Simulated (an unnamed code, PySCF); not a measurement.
Dimer: CH2O (SMILES C=O) (first 4 atoms) with CH2O (SMILES C=O); geometry from B3LYP-D3(BJ)/def2-TZVP, rigid monomers moved along the line of their centres of mass till C1···O6 is 4.83 Å.
(charge 0, multiplicity 1):
```xyz
8

C      0.434    -0.154    -0.140
O     -0.145     0.898    -0.222
H     -0.100    -1.121    -0.140
H      1.536    -0.216    -0.081
C     -0.027     0.369     4.995
O      0.540    -0.638     4.661
H     -0.191     0.608     6.062
H     -0.405     1.093     4.252
```

Interaction energies are E(AB) − E(A) − E(B) at the monomers' geometry in the complex; basis-set methods are counterpoise corrected.

Frozen-core correlation. CBS: X⁻³ extrapolation of the correlation energy, Hartree–Fock from the larger set.

Run with the unnamed code (Gaussian orbitals); PySCF for the dispersion terms. Each number belongs to the level named beside it.

PBE/def2-TZVPPD gives -2.8 kJ/mol for the interaction energy.

**Question.** Predict the shift from PBE, with its sign, for: PBE-D3(BJ)/def2-TZVPPD, r2SCAN/def2-TZVPPD, B3LYP/def2-TZVPPD, wB97M-V/def2-TZVPPD, MP2/CBS(aug-cc-pVDZ, aug-cc-pVTZ), MP2/CBS(aug-cc-pVDZ, aug-cc-pVTZ) + ΔCCSD(T)/aug-cc-pVDZ.

**Answer.** PBE-D3(BJ)/def2-TZVPPD -0.5; r2SCAN/def2-TZVPPD -0.1; B3LYP/def2-TZVPPD 0.0; wB97M-V/def2-TZVPPD -0.8; MP2/CBS(aug-cc-pVDZ, aug-cc-pVTZ) -0.5; MP2/CBS(aug-cc-pVDZ, aug-cc-pVTZ) + ΔCCSD(T)/aug-cc-pVDZ -0.6 kJ/mol. B3LYP matches PBE at this precision and the other five lie below it; the widest gap is to wB97M-V/def2-TZVPPD.

The unnamed code is a quantum-chemistry and plane-wave program.
